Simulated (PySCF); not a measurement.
# Telling isomers of C$_{5}$H$_{5}$N apart by NMR

Theory: PBE0-D3(BJ)/def2-SVP structure, J: B3LYP/pcJ-1 (spin–dipole term left out of most H,H and C,H couplings), PBE0/pcSseg-1 with gauge-including orbitals, in PySCF 2.14 (no relativistic terms, one computed conformer, fast rotation and ring inversion assumed for equivalent nuclei, no solvent).

δ = σ(ref) − σ, references computed at the same level: ¹H, ¹³C vs TMS. Multiplet labels drop J under 1 Hz and among equivalent protons, and merge close values. Unscaled 3J(H,H) run several per cent high. Shifts are as computed. Against solution values, carbons near 30 ppm lie about +2 ppm off and those near 130 ppm about +5 ppm. Of 1211 compounds with measured shifts, 218 miss one by over three times the rms of a fit or turn the order of signals round; such compounds aren't used in these exercises.

(1) Tabulate the signals of `N#C[C@]12C[C@H]1C2`, `C#C/C=C/N=C` and their relative energies.

(2) What is the quickest way to tell N#C[C@]12C[C@H]1C2 from C#C/C=C/N=C?

Results:

(1) 
```json
{"SMILES": "N#C[C@]12C[C@H]1C2", "carbon types": "2×C 1×CH 2×CH2", "δC": "124.6, 37.3, 13.7, -6.0", "δH": "2.13 (tt, 1H), 1.77 (d, 2H), 1.03 (d, 2H)", "E rel. (kcal/mol)": "0.0"}
{"SMILES": "C#C/C=C/N=C", "carbon types": "1×C 3×CH 1×CH2", "δC": "163.3, 159.3, 122.9, 95.9, 83.9", "δH": "7.40 (m, 1H), 7.22 (m, 1H), 7.07 (ddd, 1H), 6.34 (ddt, 1H), 3.52 (dd, 1H)", "E rel. (kcal/mol)": "18.5"}
```

Energies are electronic energies at PBE0/pcSseg-1 on these geometries, without zero-point or thermal terms, each for the one conformer computed, which needn't be the lowest.

(2) Count the carbon signals: 4 against 5. The first has a three-membered-ring carbon (CH2) at 37.3 ppm, the second an alkene CH at 163.3 ppm. Their most deshielded carbons lie at 124.6 and 163.3 ppm. In the proton spectra the most deshielded non-exchanging signals are 2.13 (tt, J = 3.5, 1.6 Hz, 1H) and 7.40 (m, 1H).

Wall time of the runs with 11 atoms in the input: PBE0/pcSseg-1 NMR shielding (2 runs), 9.5 to 9.6 s each; B3LYP/pcJ-1 indirect spin-spin coupling (2 runs), 22 to 25 s each. They ran on one thread (processor not recorded). Each time covers all that its run computed.
